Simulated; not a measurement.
**Zn2Sn: from a trial structure to a relaxed crystal**

Method: DFT PBE, scalar-relativistic, plane waves, PAW. Cutoff 420 eV, Γ-centred k mesh, Gaussian smearing, no spin polarisation in the final step.

The start puts Zn2Sn on the beta-cristobalite structure type (Fd-3m, No. 227), with Sn in place of Si, Zn in place of O, at a guessed volume.

```yaml
crystal:
  lattice:
    - [0.00000, 4.17119, 4.17119]
    - [4.17119, 0.00000, 4.17119]
    - [4.17119, 4.17119, 0.00000]
  atoms:
    - { symbol: Zn, position: [0.62500, 0.62500, 0.62500] }
    - { symbol: Zn, position: [0.12500, 0.62500, 0.62500] }
    - { symbol: Zn, position: [0.62500, 0.62500, 0.12500] }
    - { symbol: Zn, position: [0.62500, 0.12500, 0.62500] }
    - { symbol: Sn, position: [0.50000, 0.50000, 0.50000] }
    - { symbol: Sn, position: [0.75000, 0.75000, 0.75000] }
```

Cell and atoms relax at zero pressure; the relaxation can't lower the symmetry of the start. After a coarse first stage the cell is made exact in the group found at 0.06 Å.

Energies over the elements count from the elements' standard structures at the same level, with no empirical corrections.

(1) Which crystal results?

(2) What are its volume, energy, density and gap?

Results:

(1) It keeps Fd-3m (No. 227). The result has the beta-cristobalite structure. Conventional cell: a = 11.954 Å. Zn is coordinated by 2 Sn at 2.59 Å; around Sn lie 4 Zn at 2.59 Å.

```xyz
6
Lattice="0.0000 5.9771 5.9771 5.9771 0.0000 5.9771 5.9771 5.9771 0.0000" Properties=species:S:1:pos:R:3 pbc="T T T"
Zn    7.4714    7.4714    7.4714
Zn    7.4714    4.4829    4.4829
Zn    4.4829    4.4829    7.4714
Zn    4.4829    7.4714    4.4829
Sn    5.9771    5.9771    5.9771
Sn    8.9657    8.9657    8.9657
```

(2) The volume per atom is 71.18 Å³. The density is 1.94 g/cm³, the energy over the elements is 0.405 eV/atom and the gap on the 4×4×4 mesh is 1.59 eV.

The final run used a 4×4×4 mesh on its 6-atom cell and 0.02 eV smearing. A structure relaxed within its symmetry needn't be a true minimum. The steps took of the order of 70 core-seconds in all.